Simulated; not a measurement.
Program: an electronic-structure code.

The input (input.yaml):

```yaml
crystal:
  periodic: [false, false, false]
  atoms:
    - { symbol: C, position_ang: [0.107829, -0.861387, 0.316792] }
    - { symbol: C, position_ang: [-0.246132, 0.370704, -0.013393] }
    - { symbol: F, position_ang: [0.465806, 1.163676, -0.860169] }
    - { symbol: H, position_ang: [0.875121, -1.623251, 0.150944] }
    - { symbol: H, position_ang: [-1.152724, 0.876658, 0.364527] }
magnetization:
  spin_polarized: true
  initial_magnetization: 1
basis:
  gaussian: { orbitals: def2-SVP }
hamiltonian:
  xc: revpbe
  dispersion: d4
md:
  timestep: 3.0
  n_steps: 25
  ensemble: berendsen
  temperature: 300.0
  initial_velocities: maxwell_boltzmann
  seed: 948615
  friction: 0.05
```

Launched with:

```bash
$ dft run input.yaml --threads 1 --pin off --max-ram 2048MiB --backend cpu --events-out ev --progress --plain --runs-dir out
```

**Question.** What happens when this is run?

**Answer.** The program refused the input.

```
Error: YAML parse error: error: line 20 column 13: unknown variant `berendsen`, expected one of nve, nve_milne, nvt_langevin, nvt_nose_hoover, npt_langevin
  --> <input>:20:13
   |
18 |   timestep: 3.0
19 |   n_steps: 25
20 |   ensemble: berendsen
   |             ^ unknown variant `berendsen`, expected one of nve, nve_milne, nvt_langevin, nvt_nose_hoover, npt_langevin
21 |   temperature: 300.0
22 |   initial_velocities: maxwell_boltzmann
```

Timing: the revPBE-D4/def2-SVP dynamics run behind this (5 atoms in its input) lasted 0.02 s of wall time on one thread of Intel Xeon 6975P-C (Granite Rapids). The host was shared, so the time is rough. The program was a development build.
